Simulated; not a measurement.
`N=C(N)O` + H₂ → `N=CO` + NH₃  (hydrogenolysis of a C–N bond)

Isolated molecules relaxed with PBE0-D4/def2-TZVP; ΔE leaves out vibrations. CCSD(T)/CBS adds triple-zeta CCSD(T) − MP2 to the extrapolated MP2 energy (def2 sets, frozen cores). This one scheme is used for every species. DFT in def2-TZVPP. HSE06 is defined as in plane-wave codes. Each species was taken in one conformer, which may not be the lowest.

| species | HSE06-D4 energy (Eh) |
| --- | --- |
| `N=C(N)O` | -225.08495 |
| H₂ | -1.16802 |
| `N=CO` | -169.75279 |
| NH₃ | -56.51284 |

**Question.** Work out ΔE.

**Answer.** ΔE = (-169.75279) + (-56.51284) − (-225.08495) − (-1.16802) = -0.01266 Eh = -33.2 kJ/mol. CCSD(T)/CBS gives -43.2 kJ/mol.

Largest T1 diagnostic among the species: 0.014.

Leaving LDA and LC-ωPBE aside and taking each functional with its dispersion term where it has one, the values, not all of them listed here, spread over 13.0 kJ/mol, from B2PLYP to revPBE-D4. LDA lies +16.7 kJ/mol from PBE without D4. The D4 term adds +6.3 kJ/mol with B3LYP and +3.3 kJ/mol with PBE0; it sums over pairs of atoms, weighted by their polarisabilities, and B3LYP, whose exchange is more repulsive, gets the larger term. At CCSD(T), def2-SVP lies +8.8 kJ/mol from the extrapolated value and def2-TZVPP +0.1 kJ/mol.

B3LYP here is the variant with VWN-RPA as its local correlation; programs differ in this.

Wall-clock times of runs on species here (2 to 8 atoms): CCSD(T)/def2-SVP single point (4 runs), 0.1 to 2.2 s each; revPBE-D4/def2-TZVPP single point (4 runs), 0.1 to 1.6 s each; CCSD(T)/def2-TZVPP single point (4 runs), 0.1 to 50 s each; PBE0-D4/def2-TZVP vibrational analysis (4 runs), 0.15 to 64 s each. They ran on 2 threads of AMD EPYC 7R13 or Arm Neoverse V2 (where recorded). Some hosts were shared with other jobs. The program was a development build.
